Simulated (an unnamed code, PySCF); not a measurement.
Molecule: C₅H₉, charge 0, multiplicity 2. It need not be the lowest isomer of its formula. 
Coordinates optimised at B3LYP-D3(BJ)/def2-TZVP (unnamed code):
```
C
H 1 1.0849
C 1 1.3860 2 117.65
C 3 1.3788 1 126.97 2 -178.29
H 4 1.0806 3 120.78 1 179.98
H 4 1.0813 5 116.99 3 179.93
H 3 1.0863 4 116.80 5 0.20
C 1 1.4922 2 116.37 3 -177.47
H 8 1.0911 1 110.72 2 -165.47
H 8 1.0953 9 106.44 1 -118.47
C 8 1.5371 9 109.38 10 -117.22
H 11 1.0910 8 110.65 9 -61.72
H 11 1.0918 12 107.79 8 121.55
H 11 1.0919 12 108.36 13 116.66
```
Charge 0, spin multiplicity 2.
Markedly spin-contaminated UHF reference, which strains HF, MP2 and, less, CCSD(T): [CH2]/C=C\CC.

Wanted: enthalpy of formation at 298 K (from the atomisation energy, B3LYP-D3(BJ)/def2-TZVP harmonic zero-point and thermal terms from PySCF, and the atoms' enthalpies of formation in the G2/97 table; no spin-orbit terms, and no core term in the frozen-core levels), in kcal/mol. Cores are frozen in the correlated levels unless marked. Open shells are spin-unrestricted. Spin-orbit coupling is left out. Non-relativistic unless marked X2C. The coupled-cluster limit lacks core correlation, which all-electron functionals hold. Basis-set limits of correlation are two-point, X^-3; Hartree-Fock from the larger set.

```csv
level,program,enthalpy of formation at 298 K (kcal/mol),minus last row
PBE-D4/def2-TZVPD,unnamed code + dftd4,-1.9,-34.6
BLYP-D4/def2-TZVPD,unnamed code + dftd4,30.8,-1.9
B97M-V/def2-TZVPD,unnamed code,26.1,-6.6
PBE0-D4/def2-TZVPD,unnamed code + dftd4,15.4,-17.3
r2SCAN0/def2-TZVPD,unnamed code,36.0,3.3
HSE06-D4/def2-TZVPD,unnamed code + dftd4,14.5,-18.2
wB97M-V/def2-TZVPD,unnamed code,28.4,-4.3
CCSD(T)/6-31G,unnamed code,193.6,160.9
X2C-CCSD(T)/cc-pVTZ-DK,unnamed code,61.6,28.9
"CCSD(T)/CBS(cc-pVTZ,cc-pVQZ)",unnamed code,32.7,0.0
```
